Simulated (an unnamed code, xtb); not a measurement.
# C3H9S+: 4 structures ranked

4 gas-phase structures of C3H9S+, found in a search over its isomers (lower ones may exist). Each was relaxed with GFN2-xTB; where two conformers were screened, the lower at r2SCAN-D4/def2-SVP is listed:

A. `CC[SH+]C`, a singlet
B. `C[S+](C)C`, a singlet
C. `CCC[SH2+]`, a singlet
D. `CC(C)[SH2+]`, a singlet

Which do you expect lowest at r2SCAN-D4/def2-SVP, and how would the others follow?

Calculated order at r2SCAN-D4/def2-SVP: B (0.0), A (6.5), D (10.4), C (14.3) kcal/mol.

Energies above the lowest of each column, in kcal/mol; the last columns are at B3LYP/6-31G* geometries (a dash: not run or not comparable):

```
structure  GFN2-xTB  HF/STO-3G  r2SCAN-D4/def2-SVP  B3LYP/6-31G*  CCSD(T)/def2-SVP + ΔMP2/def2-TZVPP
        B       0.0        0.0                 0.0           0.0                                 0.0
        A       6.3        9.8                 6.5           8.7                                 7.9
        D       9.1       20.4                10.4          17.1                                   –
        C      10.8       24.0                14.3          20.0                                   –
```

Every level run on B puts it lowest or level with the lowest. Flexible structures stand in one conformer each, not always the lowest. Frequencies (B3LYP/6-31G*) were run for A, B alone. The ΔMP2 step shifts differences by up to 3.2 kcal/mol, which makes them less sure. ΔMP2 is the change of the MP2 energy from the smaller to the larger basis.

Over these structures GFN2-xTB departs from r2SCAN-D4/def2-SVP by 1.1 kcal/mol on average once a common shift is removed. The r2SCAN-D4/def2-SVP energy: about 3.6 s on a shared host (unnamed code, xtb 6.7.1 (Pople sets with spherical d functions)).

Hardware used for the timed runs behind this: one thread of Arm Neoverse V1. The machines were shared, and the unnamed code was a development build.
